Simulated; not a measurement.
# CH5FN radical: a reaction over two bond lengths

Aim: map the energy of the system H₃N + CH₂F, spin multiplicity 2 over two coordinates, and find its wells, ridges and stiffness.

Computed with an electronic-structure code. Level: UKS BHLYP-D4/def2-SVP.

## 1. Reference run: CH5FN radical, relaxed

input.yaml reads:

```yaml
crystal:
  periodic: [false, false, false]
  atoms:
    - { symbol: H, position_ang: [-0.388237, -0.244755, 0.038021] }
    - { symbol: "N", position_ang: [-0.57879, -1.166491, 0.992206] }
    - { symbol: C, position_ang: [0.118984, 0.746513, -0.801168] }
    - { symbol: F, position_ang: [1.263318, 1.259137, -0.279804] }
    - { symbol: H, position_ang: [0.282989, -1.730743, 0.838226] }
    - { symbol: H, position_ang: [-0.298698, -0.588945, 1.812548] }
    - { symbol: H, position_ang: [0.29784, 0.226079, -1.766097] }
    - { symbol: H, position_ang: [-0.697406, 1.499205, -0.834032] }
magnetization:
  spin_polarized: true
  initial_magnetization: 1
basis:
  gaussian: { orbitals: def2-SVP }
hamiltonian:
  xc: { name: BHLYP }
  dispersion: d4
output:
  forces: true
relax:
  f_tol: 0.02
  max_steps: 120
  constraints: [{ distance: [0, 2] }, { distance: [0, 1] }]
  escape_saddle: false
```

Command:

```sh
$ dft run input.yaml --threads 1 --pin off --max-ram 2560MiB --backend cpu --events-out ev --progress --plain --runs-dir out
```

What it wrote:

```text
Warning: RAYON_NUM_THREADS=1 ignored (pool sized by the plan → 1); use --threads N
The last accepted step is kept in <dir> (removed where the run ends without a failure and the disk answers)
Engine: dft, x86_64-unknown-linux-gnu
Functional definition: BHLYP
  parameter a = 0.5
  exchange = (1 - a)*b88_x + a*exact_x
  correlation = lyp_c
741 factors; integrals over basis functions are off by at most 2.9e-4 eV
mean field evaluation 1: about -5311.9452 eV, gradient 2.8e1 eV
mean field evaluation 2: about -5311.3750 eV, gradient 3.0e1 eV
mean field evaluation 4: about -5315.3914 eV, gradient 1.7e0 eV
mean field evaluation 8: about -5315.4605 eV, gradient 1.6e-1 eV
mean field evaluation 16: about -5315.4611 eV, gradient 6.2e-4 eV
mean field -5315.46107141 eV, -195.3395914255 hartree, gradient 2.3e-5 eV, S^2 0.771309; 0 other end points of the search recorded, 0 dependent functions left out
the calculation of the forces begins
reference -5315.46120469 eV, -195.3395963234 hartree; 14, 13 occupied and 53, 54 virtual orbitals, 741 factors
relax step   1: F+E_penalty+E_count = -5315.53371031 eV  Δ(F+E_penalty+E_count) = +0.000e0 eV  max|allowed force component| = 1.049e0 eV/Å  Δτ_max = 0.0000 Å  (33 SCF iters, accepted)
  distance H 0 - C 2 held at 1.394318 Å   reaction = +8.6077e-1 eV/Å
  distance H 0 - N 1 held at 1.340290 Å   reaction = +6.0914e-1 eV/Å
these checks for a lower state are left out or cut short: starts, cluster_reference, orbital_swaps, neighbouring_geometries, increment
741 factors; integrals over basis functions are off by at most 2.7e-4 eV
mean field -5315.49781011 eV, -195.3409415477 hartree, gradient 2.0e-5 eV, S^2 0.771137; 0 other end points of the search recorded, 0 dependent functions left out
the calculation of the forces begins
reference -5315.49794385 eV, -195.3409464625 hartree; 14, 13 occupied and 53, 54 virtual orbitals, 741 factors
relax step   2: F+E_penalty+E_count = -5315.57062351 eV  Δ(F+E_penalty+E_count) = -3.691e-2 eV  max|allowed force component| = 3.802e-1 eV/Å  Δτ_max = 0.0336 Å  (38 SCF iters, accepted)
  distance H 0 - C 2 held at 1.394318 Å   reaction = +1.0416e0 eV/Å
  distance H 0 - N 1 held at 1.340290 Å   reaction = +7.7275e-1 eV/Å
these checks for a lower state are left out or cut short: starts, cluster_reference, orbital_swaps, neighbouring_geometries, increment
741 factors; integrals over basis functions are off by at most 2.6e-4 eV
mean field evaluation 32: about -5315.5018 eV, gradient 2.7e-3 eV
mean field -5315.50179055 eV, -195.3410878261 hartree, gradient 2.9e-5 eV, S^2 0.771108; 0 other end points of the search recorded, 0 dependent functions left out
the calculation of the forces begins
reference -5315.50192416 eV, -195.3410927363 hartree; 14, 13 occupied and 53, 54 virtual orbitals, 741 factors
relax step   3: F+E_penalty+E_count = -5315.57480256 eV  Δ(F+E_penalty+E_count) = -4.179e-3 eV  max|allowed force component| = 5.946e-2 eV/Å  Δτ_max = 0.0102 Å  (31 SCF iters, accepted)
  distance H 0 - C 2 held at 1.394318 Å   reaction = +1.1764e0 eV/Å
  distance H 0 - N 1 held at 1.340290 Å   reaction = +9.2295e-1 eV/Å
these checks for a lower state are left out or cut short: starts, cluster_reference, orbital_swaps, neighbouring_geometries, increment
741 factors; integrals over basis functions are off by at most 2.6e-4 eV
mean field -5315.50202639 eV, -195.3410964931 hartree, gradient 1.8e-5 eV, S^2 0.771091; 0 other end points of the search recorded, 0 dependent functions left out
the calculation of the forces begins
reference -5315.50216000 eV, -195.3411014031 hartree; 14, 13 occupied and 53, 54 virtual orbitals, 741 factors
relax step   4: F+E_penalty+E_count = -5315.57513329 eV  Δ(F+E_penalty+E_count) = -3.307e-4 eV  max|allowed force component| = 1.590e-2 eV/Å  Δτ_max = 0.0103 Å  (32 SCF iters, accepted)
  distance H 0 - C 2 held at 1.394318 Å   reaction = +1.1861e0 eV/Å
  distance H 0 - N 1 held at 1.340290 Å   reaction = +9.3210e-1 eV/Å
741 factors; integrals over basis functions are off by at most 2.6e-4 eV
mean field -5315.50202639 eV, -195.3410964931 hartree, gradient 1.8e-5 eV, S^2 0.771091; 1 other end points of the search recorded, 0 dependent functions left out
the calculation of the forces begins
reference -5315.50216000 eV, -195.3411014031 hartree; 14, 13 occupied and 53, 54 virtual orbitals, 741 factors
Total energy: -5315.57526690 eV, -195.3437880323 hartree
Atom 0 at    -0.400096    -0.258341     0.027691 Å, force     0.315176     0.207702    -0.037750 eV/Å
Atom 1 at    -0.555771    -1.167797     0.999818 Å, force     0.117823     0.636273    -0.668832 eV/Å
Atom 2 at     0.108749     0.739501    -0.802678 Å, force    -0.422722    -0.848013     0.722268 eV/Å
Atom 3 at     1.243466     1.214914    -0.266728 Å, force     0.003261    -0.001640     0.002653 eV/Å
Atom 4 at     0.297230    -1.705225     0.841729 Å, force     0.001329    -0.003220    -0.004377 eV/Å
Atom 5 at    -0.309980    -0.573840     1.792486 Å, force    -0.005052     0.003461     0.001740 eV/Å
Atom 6 at     0.289914     0.250920    -1.761523 Å, force    -0.002146    -0.002481    -0.010605 eV/Å
Atom 7 at    -0.673512     1.499869    -0.830896 Å, force    -0.007669     0.007918    -0.005097 eV/Å
Dipole moment:     0.070491     0.037917    -0.090765 e Å
```

It took 5.9 s on 1 thread of AMD EPYC 9R45 (Zen 5), shared host; peak memory 0.17 GiB.

Relaxation path:

```tsv
step	energy from step 1 (eV)	largest force component (eV/Å)
1	0.0000	1.0488
2	-0.0369	0.3802
3	-0.0411	0.0595
4	-0.0414	0.0159
```

Distances of close pairs at the start and the end, largest changes first:

```tsv
bond	before (Å)	after (Å)	change (Å)
N2–H6	1.042	1.021	-0.021
N2–H5	1.042	1.021	-0.021
C3–H8	1.111	1.091	-0.020
C3–H7	1.111	1.091	-0.020
C3–F4	1.358	1.342	-0.016
```

## 2. Plan of the scan

- distance H1–C3 (bond that forms): 10 values from 0.963 to 2.763 Å
- distance H1–N2 (bond that breaks): 10 values from 0.918 to 2.718 Å

Relaxed at each point: all other coordinates. Energies count from a guessed transition structure relaxed with its forming and breaking bonds held. Points are written as (first, second).

Of the runs on the grid, 3 are shown in the steps below; the others differ only in the two coordinates.

## 3. The run at (2.763 Å, 1.033 Å)

input.yaml reads:

```yaml
crystal:
  periodic: [false, false, false]
  atoms:
    - { symbol: H, position_ang: [-0.94152, -0.971017, 0.353428] }
    - { symbol: "N", position_ang: [-0.444495, -1.300907, 1.196771] }
    - { symbol: C, position_ang: [0.225271, 1.065874, -1.103913] }
    - { symbol: F, position_ang: [1.16934, 0.99507, -0.182415] }
    - { symbol: H, position_ang: [0.480434, -1.578429, 0.892987] }
    - { symbol: H, position_ang: [-0.310713, -0.48832, 1.7855] }
    - { symbol: H, position_ang: [0.384051, 0.48486, -2.00627] }
    - { symbol: H, position_ang: [-0.562369, 1.792872, -0.936184] }
magnetization:
  spin_polarized: true
  initial_magnetization: 1
basis:
  gaussian: { orbitals: def2-SVP }
hamiltonian:
  xc: { name: BHLYP }
  dispersion: d4
output:
  forces: true
relax:
  f_tol: 0.015
  max_steps: 60
  escape_saddle: false
  constraints: [{ distance: [0, 2] }, { distance: [0, 1] }]
```

Command:

```sh
$ dft run input.yaml --threads 1 --pin off --max-ram 2560MiB --backend cpu --events-out ev --progress --plain --runs-dir out
```

What it wrote, cut to the lines that bear on the results:

```text
Warning: RAYON_NUM_THREADS=1 ignored (pool sized by the plan → 1); use --threads N
[...]
[... 1 set-up line as earlier in the session ...]
[...]
738 factors; integrals over basis functions are off by at most 3.9e-4 eV
[...]
mean field -5316.36019599 eV, -195.3726336443 hartree, gradient 9.7e-6 eV, S^2 0.755341; 0 other end points of the search recorded, 0 dependent functions left out
[...]
reference -5316.36034011 eV, -195.3726389406 hartree; 14, 13 occupied and 53, 54 virtual orbitals, 738 factors
relax step   1: F+E_penalty+E_count = -5316.42490681 eV  Δ(F+E_penalty+E_count) = +0.000e0 eV  max|allowed force component| = 1.145e-1 eV/Å  Δτ_max = 0.0000 Å  (29 SCF iters, accepted)
[...]
relax step   5: F+E_penalty+E_count = -5316.44455308 eV  Δ(F+E_penalty+E_count) = -1.074e-3 eV  max|allowed force component| = 4.760e-2 eV/Å  Δτ_max = 0.0333 Å  (33 SCF iters, accepted)
[...]
reference -5316.37881492 eV, -195.3733178775 hartree; 14, 13 occupied and 53, 54 virtual orbitals, 738 factors
Total energy: -5316.44480389 eV, -195.3757429274 hartree
Atom 0 at    -0.998966    -1.046688     0.394742 Å, force     0.487130    -0.242577     0.727775 eV/Å
Atom 1 at    -0.424132    -1.300946     1.214503 Å, force    -0.497220     0.216879    -0.705575 eV/Å
Atom 2 at     0.178874     0.990607    -1.053114 Å, force     0.020505     0.027275    -0.015189 eV/Å
Atom 3 at     1.155662     0.968255    -0.162774 Å, force    -0.001888    -0.002215     0.000883 eV/Å
Atom 4 at     0.489975    -1.517695     0.837461 Å, force    -0.001276     0.000343    -0.003012 eV/Å
Atom 5 at    -0.297199    -0.436051     1.724973 Å, force    -0.002183     0.001531    -0.001990 eV/Å
Atom 6 at     0.413812     0.526896    -2.005277 Å, force    -0.004912     0.002656     0.001221 eV/Å
Atom 7 at    -0.518027     1.815625    -0.950609 Å, force    -0.000156    -0.003891    -0.004114 eV/Å
Dipole moment:    -0.018368     0.347586    -0.439616 e Å
```

Run time: 6.7 s. Hardware: 1 thread of AMD EPYC 9R45 (Zen 5), shared host; peak memory 0.17 GiB.

Energy on the map's scale: −0.87 eV.

## 4. Grid point (1.616 Å, 2.233 Å)

input.yaml reads:

```yaml
crystal:
  periodic: [false, false, false]
  atoms:
    - { symbol: H, position_ang: [-0.933601, -0.265326, -0.464287] }
    - { symbol: "N", position_ang: [-0.430417, -1.33986, 1.427397] }
    - { symbol: C, position_ang: [0.077109, 0.903317, -0.93778] }
    - { symbol: F, position_ang: [0.962534, 1.037256, 0.076369] }
    - { symbol: H, position_ang: [0.259536, -2.068493, 1.219999] }
    - { symbol: H, position_ang: [0.153859, -0.515277, 1.590119] }
    - { symbol: H, position_ang: [0.506133, 0.494953, -1.853562] }
    - { symbol: H, position_ang: [-0.595152, 1.75343, -1.058356] }
magnetization:
  spin_polarized: true
  initial_magnetization: 1
basis:
  gaussian: { orbitals: def2-SVP }
hamiltonian:
  xc: { name: BHLYP }
  dispersion: d4
output:
  forces: true
relax:
  f_tol: 0.015
  max_steps: 60
  escape_saddle: false
  constraints: [{ distance: [0, 2] }, { distance: [0, 1] }]
```

Command:

```sh
$ dft run input.yaml --threads 1 --pin off --max-ram 2560MiB --backend cpu --events-out ev --progress --plain --runs-dir out
```

What it wrote, cut to the lines that bear on the results:

```text
Warning: RAYON_NUM_THREADS=1 ignored (pool sized by the plan → 1); use --threads N
[...]
[... 1 set-up line as earlier in the session ...]
[...]
742 factors; integrals over basis functions are off by at most 4.1e-4 eV
[...]
mean field -5314.26425843 eV, -195.2956093598 hartree, gradient 5.6e-5 eV, S^2 0.760690; 0 other end points of the search recorded, 0 dependent functions left out
[...]
reference -5314.26440119 eV, -195.2956146060 hartree; 14, 13 occupied and 53, 54 virtual orbitals, 742 factors
relax step   1: F+E_penalty+E_count = -5314.33987893 eV  Δ(F+E_penalty+E_count) = +0.000e0 eV  max|allowed force component| = 7.118e-1 eV/Å  Δτ_max = 0.0000 Å  (38 SCF iters, accepted)
[...]
relax step   6: F+E_penalty+E_count = -5314.38177844 eV  Δ(F+E_penalty+E_count) = -6.054e-4 eV  max|allowed force component| = 5.812e-2 eV/Å  Δτ_max = 0.0217 Å  (39 SCF iters, accepted)
[...]
reference -5314.30624792 eV, -195.2971524449 hartree; 14, 13 occupied and 53, 54 virtual orbitals, 742 factors
Total energy: -5314.38206593 eV, -195.2999387056 hartree
Atom 0 at    -0.951995    -0.300430    -0.437807 Å, force     2.951932     3.340973    -1.351369 eV/Å
Atom 1 at    -0.432020    -1.347138     1.464905 Å, force    -0.013739     0.022732    -0.047901 eV/Å
Atom 2 at     0.062575     0.861238    -0.920129 Å, force    -2.935448    -3.364533     1.403187 eV/Å
Atom 3 at     0.972621     1.039316     0.047107 Å, force    -0.008953    -0.001687    -0.010215 eV/Å
Atom 4 at     0.275584    -1.987304     1.092488 Å, force     0.001351    -0.000974     0.000120 eV/Å
Atom 5 at     0.115432    -0.501449     1.644946 Å, force     0.000809     0.004239     0.000163 eV/Å
Atom 6 at     0.518139     0.491970    -1.837402 Å, force     0.001586    -0.001703     0.003356 eV/Å
Atom 7 at    -0.560336     1.743797    -1.054210 Å, force     0.002462     0.000954     0.002659 eV/Å
Dipole moment:     0.224615     0.114559    -0.349337 e Å
```

Run time: 8.6 s. Hardware: 1 thread of AMD EPYC 9R45 (Zen 5), shared host; peak memory 0.17 GiB.

Relaxation path: (the energy doesn't fall at every step)

```tsv
step	energy from step 1 (eV)	largest force component (eV/Å)
1	0.0000	0.7118
2	0.0607	1.5981
3	-0.0332	0.4305
4	-0.0404	0.1547
5	-0.0413	0.0912
6	-0.0419	0.0581
7	-0.0420	0.0102
```

Distances of close pairs at the start and the end, largest changes first:

```tsv
bond	before (Å)	after (Å)	change (Å)
C3–F4	1.353	1.340	-0.013
C3–H8	1.090	1.089	-0.002
C3–H7	1.091	1.089	-0.002
N2–H5	1.025	1.024	-0.000
N2–H6	1.024	1.023	-0.000
```

On the map this point reads 1.19 eV.

(Part 1 of 2 ends here.)
